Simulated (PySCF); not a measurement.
Compound: C5H7N.
SMILES with atom numbers: `[CH3:1][n:2]1[cH:3][cH:4][cH:5][cH:6]1` (hydrogens: H7, H8, H9 on C1; H10 on C3; H11 on C4; H12 on C5; H13 on C6)

Cartesian coordinates in Å at the PBE0-D3(BJ)/def2-SVP level; atoms count from 1:
```
atom  x, y, z in Å
C1     1.7161    0.5506    0.3603
N2     0.2826    0.5442    0.2388
C3    -0.5010   -0.5763    0.1808
C4    -1.8061   -0.1839   -0.0318
C5    -1.8076    1.2344   -0.1115
C6    -0.5030    1.6497    0.0555
H7     2.0470    1.5049    0.7919
H8     2.2124    0.4178   -0.6155
H9     2.0410   -0.2575    1.0308
H10   -0.0658   -1.5667    0.3000
H11   -2.6666   -0.8457   -0.1092
H12   -2.6686    1.8824   -0.2632
H13   -0.0692    2.6479    0.0625
```

The closed-shell ground state was solved at several levels (PySCF, density fitting, gas phase, non-relativistic).

```
         level  basis functions  total energy (Eh)  HOMO (eV)  LUMO (eV)  gap (eV)  dipole (D)
   PBE0/6-31G*               98          -249.1768      -5.69       1.48      7.17        2.11
   PBE0/STO-3G               37          -246.1361      -3.98       4.27      8.25        2.25
 PBE0/def2-SVP              119          -249.0079      -5.94       1.13      7.07        2.24
    PBE0/6-31G               68          -249.1138      -5.76       1.47      7.23        2.22
PBE0/def2-TZVP              228          -249.2713      -6.02       0.87      6.89        2.14
```

Question: What might PBE0/6-311+G(2d,p) (204 basis functions) give for the same quantities?

Answer: Total energy -249.2497 Eh, HOMO -6.03 eV, LUMO 0.28 eV, gap 6.31 eV, dipole 2.16 D.

Question: Over all these levels, which gives the widest orbital gap and which the narrowest?

Answer: PBE0/STO-3G has the widest, 8.25 eV, and PBE0/6-311+G(2d,p) the narrowest, 6.31 eV. From the narrowest to the widest the HOMO moves by +2.05 eV and the LUMO by +3.99 eV.

Question: How much does the basis alone move the frontier levels among the 6 PBE0 rows (the withheld one included)?

Answer: The HOMO by 2.05 eV and the LUMO by 3.99 eV. By rising basis size (HOMO, LUMO in eV): STO-3G -3.98, 4.27; 6-31G -5.76, 1.47; 6-31G* -5.69, 1.48; def2-SVP -5.94, 1.13; 6-311+G(2d,p) -6.03, 0.28; def2-TZVP -6.02, 0.87.

Question: How far do the dipole and the HOMO energy spread over the levels?

Answer: The dipole runs from 2.11 to 2.25 D (mean 2.19 D) and the HOMO from -6.03 to -3.98 eV.

Wall time of the runs with 13 atoms in the input: PBE0/STO-3G NMR shielding, 2.2 s; PBE0/6-31G NMR shielding, 4.3 s; PBE0/6-31G* NMR shielding, 5.9 s; PBE0/def2-SVP NMR shielding, 8.6 s; PBE0/6-311+G(2d,p) NMR shielding, 19 s; PBE0/def2-TZVP NMR shielding, 24 s. They ran on one thread of Arm Neoverse V2. Each time covers all that its run computed. The hosts were shared with other jobs, which can slow a run.
